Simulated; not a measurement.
System: fcc Pd. Method: PBE (plane waves, PAW).

Settings: plane-wave cutoff 520 eV, 28×28×28 k mesh, Fermi–Dirac smearing of 0.0375 eV (chosen automatically), scalar-relativistic PAW data made under PBE.

Computed at the level's own relaxed cell.

Hill averages of the elastic tensor: K = 167.6 GPa, G = 41.6 GPa. Volume 15.325 Å³/atom, mean atomic mass 106.420 u.

Q: Work out the density, the sound velocities of a polycrystal and the elastic Debye temperature, and Pugh's ratio at this level.

A: ρ = 1.66054 × 106.420/15.325 = 11.531 g/cm³. v_l = √[(K + 4G/3)/ρ] = 4.398 km/s and v_t = √(G/ρ) = 1.899 km/s. The mean follows from 3/v_m³ = 1/v_l³ + 2/v_t³: v_m = 2.145 km/s. Θ_D = (ħ/k_B) v_m (6π²/V)^(1/3) = 76.38 K Å s/km × 2.145 × 1.5692 Å⁻¹ = 257 K, counting all atoms of the cell. K/G = 4.03, to be set beside Pugh's rough bound of 1.75 between brittle and ductile metals.
